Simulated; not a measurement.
Job for the program: R-wB97M-V/def2-TZVPPD on CHN (SMILES C#N) with ghost functions, monomers drawn apart or pushed together. Files ending in .json are basis or fitting sets from the Basis Set Exchange.

Input:
```yaml
crystal:
  periodic: [false, false, false]
  atoms:
    - {symbol: C, position_ang: [-0.11643754, 0.33826508, 3.92704753]}
    - {symbol: N, position_ang: [0.19731491, 0.60943403, 4.99661441]}
    - {symbol: H, position_ang: [-0.40606171, 0.08286518, 2.91969623]}
basis:
  gaussian:
    orbitals: def2-TZVPPD.json
    ghost_atoms:
      - {symbol: C, position_ang: [0.07010140, 0.08514312, -0.29363521]}
      - {symbol: O, position_ang: [-0.82491142, -0.33684418, 0.73504302]}
      - {symbol: H, position_ang: [0.71436758, -0.73207132, -0.62933341]}
      - {symbol: H, position_ang: [0.69364046, 0.86771405, 0.13481247]}
      - {symbol: H, position_ang: [-0.47011255, 0.49826948, -1.14963247]}
      - {symbol: H, position_ang: [-1.39137244, -1.03840352, 0.39949525]}
hamiltonian:
  xc: {name: wB97M-V}
scf: {lower_state_search: off}
```

Output:

```
WARN dft: RAYON_NUM_THREADS=1 ignored (pool sized by the plan → 1); use --threads N
Functional definition: wB97M-V
these checks for a lower state are left out or cut short: stability, starts, cluster_reference, orbital_swaps, neighbouring_geometries, increment
integrals: 0.14 GiB planned
958 factors; their error is unknown
integrals: 0.18 GiB planned
313 factors; integrals over basis functions are off by at most 5.1e-5 eV
mean field: 1.29 GiB planned
mean field evaluation 1: about -2539.6732 eV, gradient 3.7e1 eV
mean field evaluation 2: about -2538.2211 eV, gradient 4.7e1 eV
mean field evaluation 4: about -2542.4369 eV, gradient 1.2e0 eV
mean field evaluation 8: about -2542.4417 eV, gradient 2.8e-1 eV
mean field -2542.44176935 eV, -93.4330116948 hartree, gradient 7.8e-6 eV, S^2 0.000000; 0 other end points of the search recorded, 0 dependent functions left out
reference -2542.44180612 eV, -93.4330130460 hartree; 7, 7 occupied and 229, 229 virtual orbitals, 958 factors
Total energy: -2542.44180612 eV, -93.4330130460 hartree
Checks for a lower state left out: stability, starts, cluster_reference, orbital_swaps, neighbouring_geometries, increment
```

The calculation finished and met its thresholds.

Cost: very roughly 5 core-seconds.
